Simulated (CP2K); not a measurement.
**BLYP-D3(BJ)/DZVP-MOLOPT-SR-GTH (core potential) run of S2F2 (Difluorodisulfane)**

What is the energy change on altering one bond length of S2F2 (Difluorodisulfane) at BLYP-D3(BJ)/DZVP-MOLOPT-SR-GTH (core potential)? 

The calculation is run with CP2K 2026.2.

2 further runs of the same task are left out: 2 set aside as unsound or not needed.

**1. The structure to begin with**

S2F2 has 4 atoms, charge 0, and is taken as a singlet. As SMILES, `FSSF`. The coordinates come from a PBE0-D4/def2-TZVP relaxation.

Bond lengths: F1–S2 1.631 Å, S2–S3 1.890 Å, S3–F4 1.631 Å. Angles: F1–S2–S3 108.6°, S2–S3–F4 108.6°.

**2. The energy at BLYP-D3(BJ)/DZVP-MOLOPT-SR-GTH (core potential)**

The input, run.inp:

```
&GLOBAL
 PROJECT_NAME run
 RUN_TYPE ENERGY
 PRINT_LEVEL MEDIUM
&END
&FORCE_EVAL
 METHOD Quickstep
 &DFT
  BASIS_SET_FILE_NAME BASIS_MOLOPT
  POTENTIAL_FILE_NAME GTH_POTENTIALS
  CHARGE 0
  MULTIPLICITY 1
  ! Quickstep
  &QS
   METHOD GPW
   EPS_DEFAULT 1.0E-10
  &END
  &MGRID
   CUTOFF 400
   REL_CUTOFF 50
   NGRIDS 4
  &END
  &POISSON
   PERIODIC NONE
   POISSON_SOLVER MULTIPOLE
  &END
  &SCF
   SCF_GUESS ATOMIC
   EPS_SCF 1.0E-06
   MAX_SCF 100
   ADDED_MOS 10
   &DIAGONALIZATION
    ALGORITHM STANDARD
   &END
   &MIXING
    METHOD PULAY_MIXING
    ALPHA 0.4
    NBUFFER 4
   &END
  &END
  &XC
   &XC_FUNCTIONAL BLYP
   &END
   &VDW_POTENTIAL
    POTENTIAL_TYPE PAIR_POTENTIAL
    &PAIR_POTENTIAL
     TYPE DFTD3(BJ)
     PARAMETER_FILE_NAME dftd3.dat
     REFERENCE_FUNCTIONAL BLYP
     R_CUTOFF 15
    &END
   &END
  &END
  ! extra output
  &PRINT
   &MOMENTS
    PERIODIC F
    REFERENCE COM
    MAX_MOMENT 1
   &END
   &MO ON
    ENERGIES T
    OCCUPATION_NUMBERS T
    NDIGITS 6
    &EACH
     QS_SCF 0
    &END
    ADD_LAST NUMERIC
   &END
   &HIRSHFELD OFF
   &END
  &END
 &END
 &SUBSYS
  &CELL
   ABC [angstrom] 10 8.1 9.1
   PERIODIC NONE
  &END
  &COORD
   F     -1.783750    -0.199930    -0.621590
   S     -0.467670     0.764150    -0.632370
   S      1.044990    -0.276390    -0.184720
   F      1.206410    -0.287820     1.438680
  &END
  &TOPOLOGY
   &CENTER_COORDINATES
   &END
  &END
  &KIND F
   BASIS_SET DZVP-MOLOPT-SR-GTH-q7
   POTENTIAL GTH-BLYP-q7
  &END
  &KIND S
   BASIS_SET DZVP-MOLOPT-SR-GTH-q6
   POTENTIAL GTH-BLYP-q6
  &END
 &END
&END
```

Command:

```
OMP_NUM_THREADS=1 cp2k.psmp run.inp > run.out
```

What it wrote:

```text
CP2K| version string:                                       CP2K version 2026.2
[...]
 GLOBAL| Method name                                                        CP2K
[...]
 GLOBAL| Run type                                                         ENERGY
[...]
 DFT| Spin restricted Kohn-Sham (RKS) calculation                            RKS
 DFT| Multiplicity                                                             1
[...]
 DFT| Charge                                                                   0
[...]
 FUNCTIONAL| BECKE88:
 FUNCTIONAL| LYP:
[...]
 QS| Method:                                                                 GPW
[...]
 QS| Density cutoff [a.u.]:                                                200.0
[...]
 QS| Relative density cutoff [a.u.]:                                        25.0
[...]
                             - Atoms:                                          4
[...]
                             - Spherical basis functions:                     52
[...]
 Number of electrons:                                                         26
[...]
     1 NoMix/Diag. 0.40E+00    0.6     0.55593234       -68.9758829396 -6.90E+01
[...]
    27 Pulay/Diag. 0.40E+00    0.7     0.00000091       -68.7891290861  1.08E-05
  *** SCF run converged in    27 steps ***
[...]
  Overlap energy of the core charge distribution:               0.00000002009235
  Self energy of the core charge distribution:               -177.63927688914637
  Core Hamiltonian energy:                                     47.34597385770306
  Hartree energy:                                              75.26849863797881
  Exchange-correlation energy:                                -13.75771298028073
  Dispersion energy:                                           -0.00661173246248
  Total energy:                                               -68.78912908611535
[...]
                     Mulliken Population Analysis
 #  Atom  Element  Kind  Atomic population                           Net charge
       1     F        1          7.256707                             -0.256707
       2     S        2          5.743395                              0.256605
       3     S        2          5.743199                              0.256801
       4     F        1          7.256700                             -0.256700
 # Total charge                             26.000000                 -0.000000
[...]
  Dipole moment [Debye]
    X=  0.8056563E+00 Y=  0.6791321E+00 Z= -0.1141014E+01  Total=      1.5531309
 ENERGY| Total FORCE_EVAL ( QS ) energy [hartree]            -68.789129086115352
[...]
```

Run time: 20 s. Hardware: 1 thread of Arm Neoverse V1, shared host; peak memory 0.9 GiB.

**3. The distorted shape, same level**

The input, job.inp:

```
&GLOBAL
   PROJECT job
   RUN_TYPE ENERGY
   PRINT_LEVEL MEDIUM
&END GLOBAL

&FORCE_EVAL
   METHOD QUICKSTEP
   &DFT
      BASIS_SET_FILE_NAME BASIS_MOLOPT
      POTENTIAL_FILE_NAME GTH_POTENTIALS
      ! Quickstep
      &QS
         METHOD GPW
         EPS_DEFAULT 1.0E-10
      &END QS
      ! plane-wave cutoff in Ry
      &MGRID
         CUTOFF 400
         REL_CUTOFF 50
         NGRIDS 4
      &END MGRID
      ! isolated system
      &POISSON
         PERIODIC NONE
         POISSON_SOLVER MULTIPOLE
      &END POISSON
      &SCF
         SCF_GUESS ATOMIC
         EPS_SCF 1.0E-06
         MAX_SCF 40
         &OT
            MINIMIZER DIIS
            PRECONDITIONER FULL_SINGLE_INVERSE
         &END OT
         &OUTER_SCF
            EPS_SCF 1.0E-06
            MAX_SCF 8
         &END OUTER_SCF
      &END SCF
      ! functional
      &XC
         &XC_FUNCTIONAL BLYP
         &END XC_FUNCTIONAL
         &VDW_POTENTIAL
            POTENTIAL_TYPE PAIR_POTENTIAL
            &PAIR_POTENTIAL
               TYPE DFTD3(BJ)
               PARAMETER_FILE_NAME dftd3.dat
               REFERENCE_FUNCTIONAL BLYP
               R_CUTOFF 15
            &END PAIR_POTENTIAL
         &END VDW_POTENTIAL
      &END XC
      &PRINT
         &MOMENTS
            PERIODIC F
            REFERENCE COM
            MAX_MOMENT 1
         &END MOMENTS
         &MO_CUBES
            NLUMO 1
            NHOMO -1
            WRITE_CUBE F
         &END MO_CUBES
         &HIRSHFELD OFF
         &END HIRSHFELD
      &END PRINT
   &END DFT
   &SUBSYS
      ! vacuum box
      &CELL
         ABC 10.1 8.1 10.4
         PERIODIC NONE
      &END CELL
      &COORD
         F     -1.912886    -0.190786    -1.920308
         S     -0.596806     0.773294    -1.931088
         S      0.915854    -0.267246    -1.483438
         F      1.206410    -0.287820     1.438680
      &END COORD
      &TOPOLOGY
         &CENTER_COORDINATES
         &END CENTER_COORDINATES
      &END TOPOLOGY
      &KIND F
         BASIS_SET DZVP-MOLOPT-SR-GTH-q7
         POTENTIAL GTH-BLYP-q7
      &END KIND
      &KIND S
         BASIS_SET DZVP-MOLOPT-SR-GTH-q6
         POTENTIAL GTH-BLYP-q6
      &END KIND
   &END SUBSYS
&END FORCE_EVAL
```

Command:

```
OMP_NUM_THREADS=1 cp2k.psmp -i job.inp -o job.out
```

What it wrote:

```text
CP2K| version string:                                       CP2K version 2026.2
[...]
 GLOBAL| Method name                                                        CP2K
[...]
 GLOBAL| Run type                                                         ENERGY
[...]
 DFT| Spin restricted Kohn-Sham (RKS) calculation                            RKS
 DFT| Multiplicity                                                             1
[...]
 DFT| Charge                                                                   0
[...]
 FUNCTIONAL| BECKE88:
 FUNCTIONAL| LYP:
[...]
 QS| Method:                                                                 GPW
[...]
 QS| Density cutoff [a.u.]:                                                200.0
[...]
 QS| Relative density cutoff [a.u.]:                                        25.0
[...]
                             - Atoms:                                          4
[...]
                             - Spherical basis functions:                     52
[...]
 Number of electrons:                                                         26
[...]
     1 OT DIIS     0.80E-01    0.7     0.19185173       -66.7363607398 -6.67E+01
[...]
    19 OT DIIS     0.80E-01    0.7     0.00000095       -68.7061649288 -3.88E-11
  *** SCF run converged in    19 steps ***
[...]
  Overlap energy of the core charge distribution:               0.00000001926203
  Self energy of the core charge distribution:               -177.63927688914637
  Core Hamiltonian energy:                                     46.81146050531811
  Hartree energy:                                              75.71315602243473
  Exchange-correlation energy:                                -13.58538905716446
  Dispersion energy:                                           -0.00611552952484
  Total energy:                                               -68.70616492882078
[...]
                     Mulliken Population Analysis
 #  Atom  Element  Kind  Atomic population                           Net charge
       1     F        1          7.201245                             -0.201245
       2     S        2          5.587668                              0.412332
       3     S        2          5.781572                              0.218428
       4     F        1          7.429515                             -0.429515
 # Total charge                             26.000000                 -0.000000
[...]
  Dipole moment [Debye]
    X= -0.1296356E+01 Y=  0.1520737E+01 Z= -0.6133024E+01  Total=      6.4503611
[...]
 HOMO - LUMO gap [eV] :    0.227192
 ENERGY| Total FORCE_EVAL ( QS ) energy [hartree]            -68.706164928820783
[...]
```

It took 43 s on 1 thread of Arm Neoverse V1, shared host; peak memory 0.69 GiB.

**4. What came out**

Level: BLYP-D3(BJ)/DZVP-MOLOPT-SR-GTH (core potential).

| quantity | value |
| --- | --- |
| first shape: total energy | -68.78913 Eh |
| first shape: dipole moment | 1.55 D |
| first shape: HOMO energy | -6.76 eV |
| first shape: LUMO energy | -2.24 eV |
| first shape: HOMO–LUMO gap | 4.52 eV |
| first shape: dispersion energy | -17.36 kJ/mol |
| distorted shape: total energy | -68.70616 Eh |
| distorted shape: dipole moment | 6.45 D |
| distorted shape: HOMO energy | -6.25 eV |
| distorted shape: LUMO energy | -6.02 eV |
| distorted shape: HOMO–LUMO gap | 0.23 eV |
| distorted shape: dispersion energy | -16.06 kJ/mol |
| energy change with the S3–F4 bond stretched from 1.631 to 2.937 Å | 2.258 eV |

One bond (distorted shape) is far stretched, which a spin-restricted single reference describes badly; a broken-symmetry solution may lie lower. With the S3–F4 bond stretched from 1.631 to 2.937 Å the energy rises by 2.26 eV (218 kJ/mol). The first shape isn't relaxed at this level, so the change isn't measured from a minimum. A restricted reference can't describe the breaking bond well at this length.
